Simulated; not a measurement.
in.yaml

```yaml
crystal:
  periodic: [false, false, false]
  atoms:
    - {symbol: Ga, position_ang: [0.000000, 0.000000, 0.000000]}
    - {symbol: O, position_ang: [0.000000, 0.000000, -1.685649]}
    - {symbol: O, position_ang: [0.000000, 0.000000, 1.685649]}
basis:
  gaussian: {orbitals: cc-pVDZ}
magnetization: {spin_polarized: false, initial_magnetization: 3}
correlation: {method: sc_nevpt2, electrons: outside_noble_gas, active_space: {window: {electrons: 5, orbitals: 4}}}
```

```sh
$ dft run in.yaml --threads 1 --pin off --events-out ev --progress --plain --max-ram 2393MiB
```

Question: Roughly how long does this take on 1 thread of Arm Neoverse V1, shared host, and how much host memory?

Answer: 22 s wall and 0.12 GiB.

```
582 factors; integrals over basis functions are off by at most 4.8e-4 eV
mean field evaluation 1: about -56396.5876 eV, gradient 2.2e1 eV
mean field evaluation 2: about -56396.6087 eV, gradient 2.2e1 eV
mean field evaluation 4: about -56398.0512 eV, gradient 1.8e0 eV
mean field evaluation 8: about -56398.0849 eV, gradient 2.4e-2 eV
mean field evaluation 16: about -56400.2999 eV, gradient 7.6e0 eV
mean field evaluation 32: about -56398.0849 eV, gradient 8.0e-7 eV
mean field evaluation 64: about -56403.0897 eV, gradient 4.9e-4 eV
mean field evaluation 96: about -56401.1861 eV, gradient 5.1e-1 eV
mean field evaluation 128: about -56398.9924 eV, gradient 5.7e0 eV
mean field evaluation 160: about -56398.3786 eV, gradient 6.6e0 eV
mean field evaluation 192: about -56401.2706 eV, gradient 4.9e0 eV
mean field evaluation 224: about -56401.6788 eV, gradient 1.8e-2 eV
mean field evaluation 256: about -56399.5950 eV, gradient 3.0e-6 eV
mean field -56403.13449198 eV, -2072.7769611625 hartree, gradient 2.6e-6 eV, S^2 3.750000; 22 other end points of the search recorded, 0 dependent functions left out
reference -56403.08970726 eV, -2072.7753153546 hartree; 25, 22 occupied and 30, 33 virtual orbitals, 582 factors
state -56403.13449198 eV, -2072.7769611625 hartree
state -56403.13449198 eV, -2072.7769611625 hartree; corrected -56412.31611968 eV, -2073.1143797571 hartree
WARN: 1 active orbitals are nearly empty or full. The corrections depend on them more than the energy does, and are more stable in an active space without them
Total energy: -56412.31611968 eV, -2073.1143797571 hartree
```

The active space holds one configuration alone, so it describes no static correlation.

Natural occupations: 2.0000 1.0000 1.0000 1.0000.
